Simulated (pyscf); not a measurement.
O=Ta(Cl)(Cl)–Cl (SMILES [O]=[Ta]([Cl])([Cl])[Cl]) + H₂ (SMILES [H][H]) → HO–TaH(Cl)(Cl)–Cl (SMILES [OH][TaH]([Cl])([Cl])[Cl]), an addition across a multiple bond or ene-type step (singlet surface; H–H broken, H–O, H–Ta formed). PySCF, gas phase, ωB97X-D3(BJ)/def2-SVP geometries. Energies in eV from the separated reactants.

Small-basis levels: PySCF, no dispersion term, spherical d functions. AM1 to PM7: differences of heats of formation from MOPAC, which are fitted to 298 K values and so differ in kind from electronic energies by zero-point and thermal terms. Cost: rough CPU time at the saddle relative to B3LYP/6-31G*+LANL2DZ, from one job on a shared machine.

```tsv
level	barrier	reaction energy	cost
MP2/6-31G*+LANL2DZ	2.62	+1.62	0.2
SVWN5/6-31G*+LANL2DZ	1.10	+0.20	1
B3LYP/LANL2DZ	1.95	+0.27	0.6
B3LYP/6-31G*+LANL2DZ	1.92	+0.69	1
B3LYP/6-311+G**+LANL2DZ	1.60	+0.30	1
B3LYP/def2-SVP	1.49	+0.42	1.0
PM6	3.89	+2.94	–
ωB97M-D3(BJ)/def2-TZVP	1.46	+0.39	–
```

Against the last row the barrier runs from -0.37 (SVWN5/6-31G*+LANL2DZ) to +2.43 eV (PM6). ωB97M-D3(BJ)/def2-TZVP has limits of its own. At the saddle there is also a short H–Ta contact that neither side keeps. One saddle was located; it need not be the lowest between these sides. In the def2 sets elements past Kr carry core potentials, without spin-orbit coupling.
